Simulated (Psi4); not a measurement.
**Two attempts at SiNH4F (SMILES N[SiH2]F)**

Wanted: a single-point energy of SiNH4F, PBE0-D4/cc-pVQZ (density fitting).

The results are computed with Psi4 1.11.

## (1) The molecule

SiNH4F: 7 atoms, total charge 0, spin state singlet. SMILES: `N[SiH2]F`. The shape is that of a PBE0-D4/def2-TZVP optimisation. This is one conformer, not always the lowest.

Bond lengths: N1–Si2 1.696 Å, Si2–F3 1.605 Å, N1–H4 1.006 Å, N1–H5 1.006 Å, Si2–H6 1.479 Å, Si2–H7 1.479 Å. Angles: N1–Si2–F3 114.6°, N1–Si2–H6 108.3°, N1–Si2–H7 108.3°, F3–Si2–H6 105.8°, F3–Si2–H7 105.8°, Si2–N1–H4 122.0°, Si2–N1–H5 122.0°, H6–Si2–H7 114.0°, H4–N1–H5 111.8°.

## (2) First attempt

Input file calc.dat:

```
memory 1.6 GB

molecule {
  1 1
  N     -1.43902644     0.64061716    -1.18145677
  Si     1.00363354    -0.21864131     0.70562373
  F      0.97339793    -3.12541804     1.56809474
  H     -1.48645857     0.19861022    -3.03036481
  H     -3.17889729     0.97037436    -0.48830523
  H      0.86152614     1.27783281     3.06267913
  H      3.38147593     0.12850138    -0.72244230
  units bohr
}

set basis cc-pVQZ
set scf_type df

result = energy("pbe0-d4")
print_variables()
```

Run with:

```
$ psi4 -n 1 calc.dat calc.out
```

calc.out:

```text
Psi4 1.11 release

qcelemental.exceptions.ValidationError: Inconsistent or unspecified chg/mult: sys chg: None, frag chg: [1.0], sys mult: None, frag mult: [1]

Printing out the relevant lines from the Psithon --> Python processed input file:
    from psi4.driver.wrapper_database import database, db, DB_RGT, DB_RXN
    from psi4.driver.wrapper_autofrag import auto_fragments
    psi4_io = core.IOManager.shared_object()
    core.set_memory_bytes(1600000000)

--> geometry("""
      1 1
      N     -1.43902644     0.64061716    -1.18145677
      Si     1.00363354    -0.21864131     0.70562373
      F      0.97339793    -3.12541804     1.56809474
      H     -1.48645857     0.19861022    -3.03036481

!----------------------------------------------------------------------------------!
!                                                                                  !
!  Inconsistent or unspecified chg/mult: sys chg: None, frag chg: [1.0], sys mult: !
!     None, frag mult: [1]                                                         !
!                                                                                  !
!----------------------------------------------------------------------------------!

    Psi4 run time: 0:00:00.00
```

Wall time 1.3 s (1 thread of Intel Xeon 6975P-C (Granite Rapids), shared host); peak memory 0.13 GiB.

## (3) Reading the log

The input was rejected.

The log says `qcelemental.exceptions.ValidationError: Inconsistent or unspecified chg/mult: sys chg: None, frag chg: [1.0], sys mult: None, frag mult: [1]`. Cause: charge and multiplicity as typed don't fit the electron count or the species meant. To mend it: charge 0 in place of 1. That is the species meant; for the charge typed, the multiplicity would have to change.

## (4) Try two

Input file calc.in:

```
memory 1600 mb

molecule system {
  0 1
  N     -1.43902644     0.64061716    -1.18145677
  Si     1.00363354    -0.21864131     0.70562373
  F      0.97339793    -3.12541804     1.56809474
  H     -1.48645857     0.19861022    -3.03036481
  H     -3.17889729     0.97037436    -0.48830523
  H      0.86152614     1.27783281     3.06267913
  H      3.38147593     0.12850138    -0.72244230
  units bohr
}

set basis cc-pVQZ
set scf_type df

e = energy('pbe0-d4')
print_variables()
```

Run with:

```
$ psi4 calc.in calc.out -n 1
```

calc.out:

```text
[...]
  Running in c1 symmetry.
[...]
  Nuclear repulsion =  118.587946701945725
[...]
  Multiplicity = 1
[...]
  Nalpha       = 17
  Nbeta        = 17
[...]
    Number of basis functions: 289
[...]
   @DF-RKS iter   1:  -446.12112431835499   -2.87856e-01   2.96926e-03 ADIIS/DIIS
[...]
   @DF-RKS iter   8:  -446.39837710122453   -3.90579e-08   2.16471e-07 DIIS
[...]
    Orbital Energies [Eh]
    ---------------------
    Doubly Occupied:
       1A    -66.298432     2A    -24.742319     3A    -14.372580
       4A     -5.357988     5A     -3.694129     6A     -3.692505
       7A     -3.691983     8A     -1.204275     9A     -0.886748
      10A     -0.573183    11A     -0.523082    12A     -0.479977
      13A     -0.455128    14A     -0.451233    15A     -0.389633
      16A     -0.344877    17A     -0.299962
[...]
  @DF-RKS Final Energy:  -446.39837710122453
   => Energetics <=
    Nuclear Repulsion Energy =            118.5879467019457252
    One-Electron Energy =                -853.7632029205896060
    Two-Electron Energy =                 318.7515207228684062
    DFT Exchange-Correlation Energy =     -29.9717932994816998
    Empirical Dispersion Energy =          -0.0028483059673446
    VV10 Nonlocal Energy =                  0.0000000000000000
    Total Energy =                       -446.3983771012245256
[...]
 Multipole Moments:
 ------------------------------------------------------------------------------------
     Multipole            Electronic (a.u.)      Nuclear  (a.u.)        Total (a.u.)
 ------------------------------------------------------------------------------------
 L = 1.  Multiply by 2.5417464519 to convert [e a0] to [Debye]
 Dipole X            :          0.8119826           -1.2795139           -0.4675312
 Dipole Y            :         -3.6507260            4.0745897            0.4238637
 Dipole Z            :          1.6487654           -2.0888265           -0.4400611
 Magnitude           :                                                    0.7693502
[...]
```

Run time: 17 s. Hardware: 1 thread of Intel Xeon 6975P-C (Granite Rapids), shared host; peak memory 1.1 GiB.

## (5) Outcome

Level: PBE0-D4/cc-pVQZ (density fitting).

```
         quantity          value
     total energy  -446.39838 Eh
    dipole moment         1.96 D
      HOMO energy       -8.16 eV
      LUMO energy        0.39 eV
    HOMO–LUMO gap        8.56 eV
dispersion energy   -7.48 kJ/mol
```
